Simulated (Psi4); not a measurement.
**AlNH3Cl (SMILES [NH2][AlH][Cl]): HF/CBS (density fitting, extrapolation scf/cc-pv[dtq]z)**

What is the vertical singlet–triplet gap of AlNH3Cl at HF/CBS (density fitting, extrapolation scf/cc-pv[dtq]z)? 

The calculation is run with Psi4 1.11.

2 further runs of the same task are left out: 1 that didn't finish, 1 set aside as unsound or not needed.

## 1. Starting point

AlNH3Cl has 6 atoms, charge 0, and is taken as a singlet. SMILES: `[NH2][AlH][Cl]`. Geometry: relaxed at PBE0-D4/def2-TZVP.

Bond lengths: N1–Al2 1.756 Å, Al2–Cl3 2.098 Å, N1–H4 1.007 Å, N1–H5 1.007 Å, Al2–H6 1.570 Å. Angles: N1–Al2–Cl3 117.5°, N1–Al2–H6 121.9°, Cl3–Al2–H6 120.6°, Al2–N1–H4 124.3°, Al2–N1–H5 125.0°, H4–N1–H5 110.7°.

## 2. A single-point energy at HF/CBS (density fitting, extrapolation scf/cc-pv[dtq]z)

The input, alclh3n.xyz:

```xyz
6
AlClH3N
N     -0.631100     0.250900    -0.718800
Al     0.477600    -0.073800     0.603600
Cl     1.413500    -1.951500     0.645600
H     -1.134300     1.115000    -0.838800
H     -0.852600    -0.395100    -1.458900
H      0.769000     0.990400     1.721000
```

The input, run.py:

```python
import psi4

psi4.set_memory(1600000000)
psi4.set_num_threads(1)
psi4.set_output_file('output.dat', False)

with open('alclh3n.xyz') as f:
    atoms = ''.join(f.readlines()[2:])
geom = psi4.geometry('0 1\n' + atoms + 'symmetry c1')

psi4.set_options(dict(freeze_core=True))

result, w = psi4.energy('scf/cc-pv[dtq]z', return_wfn=True)
print(f'scf/cc-pv[dtq]z energy: {result:.10f} Eh')
```

The run is started by

```console
python run.py
```

output.dat:

```text
[...]
  Running in c1 symmetry.
[...]
  Nuclear repulsion =  128.961912815538909
[...]
  Multiplicity = 1
[...]
  Nalpha       = 20
  Nbeta        = 20
[...]
    Number of basis functions: 263
[...]
   @DF-RHF iter   1:  -757.66601802524349   -7.55005e-01   2.08374e-03 DIIS/ADIIS
[...]
   @DF-RHF iter   8:  -757.72638736852002   -2.41420e-08   4.33493e-07 DIIS
[...]
    Orbital Energies [Eh]
    ---------------------
    Doubly Occupied:
       1A   -104.805954     2A    -58.504155     3A    -15.540354
       4A    -10.534758     5A     -8.001616     6A     -7.999621
       7A     -7.999482     8A     -4.919011     9A     -3.233867
      10A     -3.233525    11A     -3.231875    12A     -1.118650
      13A     -1.068633    14A     -0.648530    15A     -0.612861
      16A     -0.522065    17A     -0.475652    18A     -0.463059
      19A     -0.442627    20A     -0.408626
[...]
  @DF-RHF Final Energy:  -757.72638736852002
   => Energetics <=
    Nuclear Repulsion Energy =            128.9619128155389092
    One-Electron Energy =               -1305.8467623022781936
    Two-Electron Energy =                 419.1584621182192905
    Total Energy =                       -757.7263873685200224
[...]
 Multipole Moments:
 ------------------------------------------------------------------------------------
     Multipole            Electronic (a.u.)      Nuclear  (a.u.)        Total (a.u.)
 ------------------------------------------------------------------------------------
 L = 1.  Multiply by 2.5417464519 to convert [e a0] to [Debye]
 Dipole X            :          2.9307148           -3.5163349           -0.5856201
 Dipole Y            :         -3.6183212            4.2530646            0.6347435
 Dipole Z            :          1.6468930           -2.0346911           -0.3877981
 Magnitude           :                                                    0.9466982
[...]
```

Standard output:

```text
scf/cc-pv[dtq]z energy: -757.7987409945 Eh
```

Run time: 9.3 s. Hardware: 1 thread of Intel Xeon 6975P-C (Granite Rapids), shared host; peak memory 0.65 GiB.

## 3. The triplet, same level

The input, calc.inp:

```
memory 1600 mb

molecule mol {
  0 3
  N     -0.631100     0.250900    -0.718800
  Al     0.477600    -0.073800     0.603600
  Cl     1.413500    -1.951500     0.645600
  H     -1.134300     1.115000    -0.838800
  H     -0.852600    -0.395100    -1.458900
  H      0.769000     0.990400     1.721000
  units angstrom
  symmetry c1
}

set globals {
  reference uhf
  freeze_core true
}

E, wfn = energy('scf/cc-pv[dtq]z', return_wfn=True)
print_variables()
```

The run is started by

```console
psi4 -n 1 calc.inp calc.out
```

calc.out:

```text
[...]
  Running in c1 symmetry.
[...]
  Nuclear repulsion =  128.961912815538909
[...]
  Multiplicity = 3
[...]
  Nalpha       = 21
  Nbeta        = 19
[...]
    Number of basis functions: 263
[...]
   @DF-UHF iter   1:  -757.37733636919882   -4.66324e-01   2.16163e-03 DIIS/ADIIS
[...]
   @DF-UHF iter  12:  -757.47118800934686   -4.88978e-08   6.78228e-07 DIIS
[...]
   @S^2 Observed:                2.004201979E+00
[...]
    Orbital Energies [Eh]
    ---------------------
    Alpha Occupied:
       1A   -104.804094     2A    -58.519664     3A    -15.524399
       4A    -10.532025     5A     -7.999147     6A     -7.997306
       7A     -7.996941     8A     -4.937125     9A     -3.255803
      10A     -3.254868    11A     -3.249429    12A     -1.110602
      13A     -1.064899    14A     -0.767080    15A     -0.635570
      16A     -0.576930    17A     -0.507603    18A     -0.466297
      19A     -0.452677    20A     -0.420726    21A     -0.176868
    Alpha Virtual:
      22A      0.068577    23A      0.120644    24A      0.178106
      25A      0.223566    26A      0.262128    27A      0.271902
[...]
  @DF-UHF Final Energy:  -757.47118800934686
   => Energetics <=
    Nuclear Repulsion Energy =            128.9619128155389092
    One-Electron Energy =               -1305.4540496883937521
    Two-Electron Energy =                 419.0209488635080675
    Total Energy =                       -757.4711880093468608
  UHF NO Occupations:
  HONO-2 :   19  A 1.9991666
  HONO-1 :   20  A 1.0000000
[...]
 Multipole Moments:
 ------------------------------------------------------------------------------------
     Multipole            Electronic (a.u.)      Nuclear  (a.u.)        Total (a.u.)
 ------------------------------------------------------------------------------------
 L = 1.  Multiply by 2.5417464519 to convert [e a0] to [Debye]
 Dipole X            :          3.1706166           -3.5163349           -0.3457183
 Dipole Y            :         -2.8401721            4.2530646            1.4128925
 Dipole Z            :          2.4981430           -2.0346911            0.4634520
 Magnitude           :                                                    1.5266218
[...]
```

It took 12 s on 1 thread of Intel Xeon 6975P-C (Granite Rapids), shared host; peak memory 0.65 GiB.

## 4. Results

At HF/CBS (density fitting, extrapolation scf/cc-pv[dtq]z):

| quantity | value |
| --- | --- |
| singlet: total energy | -757.79874 Eh |
| triplet: total energy | -757.56008 Eh |
| triplet: ⟨S²⟩ of the reference determinant | 2.004 |
| vertical energy of the triplet above the singlet | 6.494 eV |

What this shows: At this shape the triplet lies 6.49 eV (150 kcal/mol) above the singlet.
